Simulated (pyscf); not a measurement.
Single points on ωB97X-D3(BJ)/def2-SVP structures (PySCF, gas phase).

**Question.** `[NH2][SiH2][OH]` + `[NH2][TiH]([Cl])[Cl]` → `[NH2][Ti]([Cl])([Cl])[NH][SiH2][OH]` + `[H][H]`
Surface: singlet. Broken: H–N, H–Ti. Formed: N–Ti, H–H. Give ΔE‡ and ΔE from M06-2X/def2-TZVP, relative to the separated reactants.

**Answer.** ΔE‡ = 3.6 kcal/mol, ΔE = -25.9 kcal/mol. ωB97M-D3(BJ)/def2-TZVP gives 8.1 kcal/mol and -20.8 kcal/mol. Zero-point energy shifts the barrier by -0.4 kcal/mol. It is a four-centre exchange, with an imaginary mode of 1281i cm⁻¹. On the reactant side the descent ends in an adduct with a N–Ti, O–Ti, Si–Ti contact, 24.3 kcal/mol under the separated species and 25.4 kcal/mol under the saddle at ωB97X-D3(BJ)/def2-TZVP. On the product side the descent ends in a loose pair of H₂ and the titanium product (not fully relaxed), 1.1 kcal/mol under the separated species and 30.2 kcal/mol under the saddle at ωB97X-D3(BJ)/def2-TZVP. What is counted as formed (N–Ti) is already present as a longer contact in the reactant adduct; forming that adduct is a step of its own. At the saddle there is also a short H–Ti contact that neither side keeps. At ωB97X-D3(BJ)/def2-TZVP the barrier from the zero used here is 1.1 kcal/mol. H₂N–Ti(Cl)(Cl)–NH–SiH₂–OH is closed into a ring by a dative O–Ti contact, which also brings Si close to Ti. This is the saddle that the search found; another between the same sides may lie lower.
